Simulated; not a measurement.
Input (CCSD(T)/aug-cc-pV(D+d)Z):
A basis named .json is the Basis Set Exchange file of that set.

Input:
```yaml
crystal:
  periodic: [false, false, false]
  atoms:
    - {symbol: S, position_ang: [-0.00044994, -0.00182759, 0.34310573]}
    - {symbol: O, position_ang: [0.01517627, 1.33594181, -0.33598011]}
    - {symbol: O, position_ang: [-0.01427640, -1.33228663, -0.35023134]}
basis:
  gaussian:
    orbitals: aug-cc-pV_D+d_Z.json
total_charge: 1
magnetization: {spin_polarized: true, initial_magnetization: 1}
correlation: {method: ccsd_t, electrons: outside_noble_gas}
```

Output:

```
Functional definition: HF
integrals: 0.10 GiB planned
749 factors; integrals over basis functions are off by at most 4.1e-4 eV
mean field: 0.19 GiB planned
mean field evaluation 1: about -14870.3775 eV, gradient 4.5e1 eV
mean field evaluation 2: about -14870.3776 eV, gradient 4.5e1 eV
mean field evaluation 4: about -14878.3561 eV, gradient 3.2e0 eV
mean field evaluation 8: about -14878.5744 eV, gradient 2.8e-1 eV
mean field evaluation 16: about -14878.5802 eV, gradient 3.7e-2 eV
mean field evaluation 32: about -14878.7208 eV, gradient 1.3e0 eV
mean field evaluation 64: about -14879.5699 eV, gradient 7.2e-6 eV
mean field evaluation 96: about -14878.5802 eV, gradient 3.0e-4 eV
mean field evaluation 128: about -14878.2223 eV, gradient 2.3e0 eV
mean field evaluation 160: about -14879.5699 eV, gradient 2.3e-6 eV
mean field evaluation 192: about -14878.5802 eV, gradient 1.8e-3 eV
mean field evaluation 224: about -14876.2006 eV, gradient 2.4e-4 eV
mean field evaluation 256: about -14878.3103 eV, gradient 2.9e-4 eV
mean field evaluation 288: about -14875.9055 eV, gradient 1.0e-2 eV
mean field evaluation 320: about -14876.2006 eV, gradient 1.2e-2 eV
mean field evaluation 352: about -14872.1602 eV, gradient 2.4e-2 eV
mean field evaluation 384: about -14872.8636 eV, gradient 1.8e-3 eV
mean field evaluation 416: about -14873.1582 eV, gradient 2.0e-1 eV
mean field evaluation 448: about -14873.1931 eV, gradient 1.6e-1 eV
mean field evaluation 480: about -14871.7058 eV, gradient 1.8e-2 eV
mean field evaluation 512: about -14872.2279 eV, gradient 6.0e-1 eV
mean field evaluation 544: about -14874.7884 eV, gradient 4.6e-1 eV
mean field evaluation 576: about -14877.0456 eV, gradient 3.7e0 eV
mean field evaluation 608: about -14874.3960 eV, gradient 1.4e1 eV
mean field evaluation 640: about -14874.7087 eV, gradient 5.8e-4 eV
mean field evaluation 672: about -14878.5802 eV, gradient 2.9e-3 eV
mean field evaluation 704: about -14876.1999 eV, gradient 3.4e-2 eV
mean field -14879.56986686 eV, -546.8141068722 hartree, gradient 2.3e-6 eV, S^2 1.234689; 14 other end points of the search recorded, 0 dependent functions left out
determinant -14879.56986686 eV, -546.8141068722 hartree, with singles and doubles -14892.88297690 eV, -547.3033546423 hartree
determinant -14879.45060548 eV, -546.8097240976 hartree, with singles and doubles -14893.53824064 eV, -547.3274351407 hartree
determinant -14878.58020872 eV, -546.7777376066 hartree, with singles and doubles -14893.78129265 eV, -547.3363671375 hartree
determinant -14878.34142437 eV, -546.7689624437 hartree, with singles and doubles -14892.25041702 eV, -547.2801084957 hartree
determinant -14878.31033998 eV, -546.7678201132 hartree, with singles and doubles -14892.91923026 eV, -547.3046869289 hartree
determinant -14877.39522630 eV, -546.7341903060 hartree, with singles and doubles -14890.04555917 eV, -547.1990814643 hartree
determinant -14876.20060459 eV, -546.6902887678 hartree, with singles and doubles -14889.74834928 eV, -547.1881592022 hartree
determinant -14879.56986686 eV, -546.8141068722 hartree, with singles and doubles -14892.93387718 eV, -547.3052251932 hartree
determinant -14879.45060548 eV, -546.8097240976 hartree, with singles and doubles -14893.70433443 eV, -547.3335389747 hartree
determinant -14878.58020872 eV, -546.7777376066 hartree, with singles and doubles -14893.77788176 eV, -547.3362417893 hartree
7 core orbitals not correlated
reference -14878.58020872 eV, -546.7777376066 hartree; 9, 8 occupied and 62, 63 virtual orbitals, 749 factors
second order -15.30648089 eV of doubles, -0.00000000 eV of singles
coupled cluster: 0.34 GiB planned
cycle   1  -15.19767250 eV  change    5.4e-7 eV  update   2.7e-6
coupled cluster: 0.34 GiB planned
perturbative correction -0.90348677 eV, -0.0332025265 hartree
WARN: the results are in doubt because among natural orbitals full CI differs from the method by -0.091 eV
Total energy: -14894.68136799 eV, -547.3694442960 hartree
In doubt: among natural orbitals full CI differs from the method by -0.091 eV
```

This state (charge 1, doublet) is run at the relaxed geometry of the species with charge 0 and multiplicity 3.

The program attaches cautions to this result: large difference.
